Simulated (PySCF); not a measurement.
# BOF (fluoro(oxo)borane): B3LYP/6-31G(d) (spherical functions)

What is the energy change on altering one bond length of BOF (fluoro(oxo)borane) at B3LYP/6-31G* (spherical functions)? 

The calculation is run with PySCF 2.14.0.

4 further runs of the same task are left out: 1 that didn't finish, 3 set aside as unsound or not needed. Runs told in other sessions of the task aren't counted.

### 1 The structure to begin with

BOF has 3 atoms, charge 0, and is taken as a singlet. As SMILES, `O=BF`. The shape is that of a PBE0-D4/def2-TZVP optimisation.

Bond lengths: O1–B2 1.206 Å, B2–F3 1.282 Å. Angles: O1–B2–F3 180.0°.

### 2 A single-point energy at B3LYP/6-31G(d) (spherical functions)

Input file input.py:

```python
from pyscf import gto, dft

molecule = gto.M(
    atom='''
O      0.983100    -0.565100     0.479900
B      0.020300    -0.011600     0.009900
F     -1.003400     0.576800    -0.489800
''',
    max_memory=1860,
    basis='6-31g*',
    verbose=3,
    charge=0,
)

mf = dft.RKS(molecule)
mf.xc = 'b3lyp'
mf.conv_tol = 1e-10
mf.grids.level = 5
mf.kernel()
if not mf.converged:
    mf = mf.newton().run(mf.mo_coeff, mf.mo_occ)

energy = mf.e_tot
print(f'total energy: {energy:.8f} hartree')
```

Started as:

```bash
$ OMP_NUM_THREADS=1 python input.py
```

The log of the run:

```text
converged SCF energy = -199.996538445429
total energy: -199.99653845 hartree
```

Run time: 3.3 s. Hardware: 1 thread of Arm Neoverse V2, shared host; peak memory 0.25 GiB.

### 3 The distorted shape at the same level

Input file job.py:

```python
from pyscf import gto, dft

mol = gto.M(
    atom='''
O        2.138439      -1.229288       1.043890
B        0.020300      -0.011600       0.009900
F       -1.003400       0.576800      -0.489800
''',
    basis='6-31g*',
    spin=0,
    verbose=3,
    charge=0,
    max_memory=1860,
)

mf = dft.RKS(mol)
mf.xc = 'b3lyp'
mf.grids.level = 5
mf.conv_tol = 1e-10
mf.kernel()
if not mf.converged:
    mf = mf.newton().run(mf.mo_coeff, mf.mo_occ)

e_tot = mf.e_tot
print('E(%s) = %.9f' % ('B3LYP', e_tot))
```

Started as:

```bash
$ OMP_NUM_THREADS=1 python job.py
```

The log of the run:

```text
converged SCF energy = -199.653108049694
E(B3LYP) = -199.653108050
```

It took 5.1 s on 1 thread of Arm Neoverse V2, shared host; peak memory 0.24 GiB.

### 4 What came out

Level: B3LYP/6-31G* (spherical functions).

| quantity | value |
| --- | --- |
| first shape: total energy | -199.99654 Eh |
| first shape: dipole moment | 2.04 D |
| first shape: HOMO energy | -9.56 eV |
| first shape: LUMO energy | 0.65 eV |
| first shape: HOMO–LUMO gap | 10.20 eV |
| distorted shape: total energy | -199.65311 Eh |
| distorted shape: dipole moment | 3.86 D |
| distorted shape: HOMO energy | -7.10 eV |
| distorted shape: LUMO energy | -4.71 eV |
| distorted shape: HOMO–LUMO gap | 2.39 eV |
| energy change with the O1–B2 bond stretched from 1.206 to 2.653 Å | 9.345 eV |

**Reading.** With the O1–B2 bond stretched from 1.206 to 2.653 Å the energy rises by 9.35 eV (216 kcal/mol). The first shape isn't relaxed at this level, so the change isn't measured from a minimum. A restricted reference can't describe the breaking bond well at this length.
